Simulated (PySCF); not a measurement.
Work out the structure from these simulated measurements.

Formula: C5H6O.

| Item | Value |
| --- | --- |
| NMR, other nuclei | isotropic shieldings of nuclei other than C and H, by class: -349 (1 O) ppm [GIAO PBE0/pcSseg-1] |
| 13C NMR | chemical shifts (computed TMS as zero) by class: 189.5 (1 C), 160.3 (1 C), 155.6 (1 C), 29.9 (1 C), 29.2 (1 C) ppm [GIAO PBE0/pcSseg-1] |
| Polarisability | 62.2 au [PBE0/def2-SVPD] |
| UV, strongest line | among the 6 lowest singlet transitions: S2 at 5.66 eV (219 nm, f = 0.362) [TDDFT PBE0/def2-SVPD] |
| Dipole | 3.70 D [PBE0/def2-SVPD] |
| Rotational structure | rotational constants A, B, C: 10.761, 2.476, 2.065 GHz [GFN2-xTB] |
| UV, first state | lowest singlet excitation: 3.55 eV (349 nm, f = 0.000) [TDDFT PBE0/def2-SVPD] |
| Triplet | lowest triplet excitation (Tamm–Dancoff): 3.00 eV [TDA PBE0/def2-SVPD] |
| 1H NMR | chemical shifts (computed TMS as zero) by class: 9.91 (1 H), 7.02 (1 H), 2.76 (2 H), 2.60 (2 H) ppm [GIAO PBE0/pcSseg-1] |

Gas-phase values; electronic properties from PySCF, density fitting. Levels stand in brackets. One conformer (not necessarily the lowest) at the GFN2-xTB geometry, without solvent, vibrations or thermal averaging. NMR values are class means; diastereotopic atoms form classes of their own.

**Question.** Give a SMILES that accounts for the data.

**Answer.** Numbering: `[O:1]=[CH:2][C:3]1=[CH:4][CH2:5][CH2:6]1`. Its formula, C5H6O, gives 3 degrees of unsaturation: 1 ring and 2 π bonds in the structure found. 5 carbons fall into 5 classes; from least to most shielded: aldehyde carbon [C2] (189.5 ppm), alkene CH carbon [C4] (160.3 ppm), fully substituted alkene carbon [C3] (155.6 ppm), allylic carbon [C5] (29.9 ppm), allylic carbon [C6] (29.2 ppm). Hydrogen classes from least to most shielded: 1 H on an aldehyde carbon, C2 (9.91 ppm), 1 H on an alkene CH carbon, C4 (7.02 ppm), 2 H on an allylic carbon, C6 (2.76 ppm), 2 H on an allylic carbon, C5 (2.60 ppm). The other shieldings belong to: -349 ppm, aldehyde oxygen [O1]. S1 is mainly HOMO→LUMO (weight 0.98); the largest Löwdin shares of the orbital it empties are 0.60 on the aldehyde oxygen, 0.16 on the aldehyde carbon, 0.09 on the formyl hydrogen and 0.08 on the fully substituted alkene carbon, of the orbital it fills 0.25 on the alkene CH carbon, 0.24 on the aldehyde oxygen, 0.23 on the aldehyde carbon and 0.15 on the fully substituted alkene carbon. The optimised geometry has point group Cs and is an asymmetric top. Structure: `O=CC1=CCC1`. Computed isomers that give other values at the same levels: `Cc1ccco1` (13C chemical shifts (computed TMS as zero) by class: 157.1 (1 C), 145.8 (1 C), 117.2 (1 C), 113.5 (1 C), 16.4 (1 C) ppm); `C#C/C=C/OC` (13C chemical shifts (computed TMS as zero) by class: 169.7 (1 C), 86.1 (1 C), 84.8 (1 C), 84.3 (1 C), 55.8 (1 C) ppm); `Cc1ccoc1` (rotational constant A: 9.052 GHz; this holds for the one conformer computed). The assignments are read from this structure; whether some other isomer fits the data as well wasn't checked.

The values belong to the conformer `[O:1]=[CH:2][C:3]1=[CH:4][CH2:5][CH2:6]1`: O1–C2–C3–C4 180°.

Cost: 5 timed runs behind this (inputs of 12 atoms) took 11 to 34 s of wall time each (median 24 s), on one thread (processor not recorded). Among them: PBE0/pcSseg-1 NMR shielding (3 runs), 11 to 26 s each; TDDFT PBE0/def2-SVPD, 34 s. The times give a sense of scale, and aren't a controlled comparison.
